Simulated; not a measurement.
Mulliken charges of C₃H₅F (`C=C(C)F`) from ωB97M-V/def2-TZVPP (PBE0-D4/def2-TZVP geometry).

| atom | x (Å) | y (Å) | z (Å) | charge (e) |
| --- | --- | --- | --- | --- |
| C1 | -0.622 | 1.129 | -0.554 | -0.253 |
| C2 | -0.039 | -0.054 | -0.477 | 0.197 |
| C3 | 0.482 | -0.755 | 0.718 | -0.262 |
| F4 | 0.138 | -0.778 | -1.600 | -0.207 |
| H5 | -0.957 | 1.523 | -1.504 | 0.105 |
| H6 | -0.769 | 1.717 | 0.340 | 0.095 |
| H7 | -0.023 | -1.717 | 0.843 | 0.116 |
| H8 | 1.550 | -0.957 | 0.603 | 0.116 |
| H9 | 0.329 | -0.155 | 1.614 | 0.094 |

Task: By hand: the dipole of these point charges (1 e Å = 4.8032 D).

Result: Σ q r = (0.029, 0.061, 0.383) e Å, of length 0.389 e Å = 1.87 D.

Task: How does the dipole of the full density compare? (Estimate.)

Result: Computed: (0.022, 0.056, 0.318) e Å, 1.55 D; the point charges give 1.21 times that, at 1° from its direction.

Point charges leave out the atoms' own dipoles, such as those of lone pairs, and Mulliken's split depends on the basis, so the two needn't agree.

Wall times of runs on this molecule (9 atoms): PBE0-D4/def2-TZVPP single point, 1.4 s; B97M-V/def2-TZVPP single point, 4.1 s; PBE0-D4/def2-TZVP relaxation, 11 s; PBE0-D4/def2-TZVP vibrational analysis, 53 s. They ran on 4 threads of Arm Neoverse V1. The hosts were shared, so the times are rough. The program was a development build.
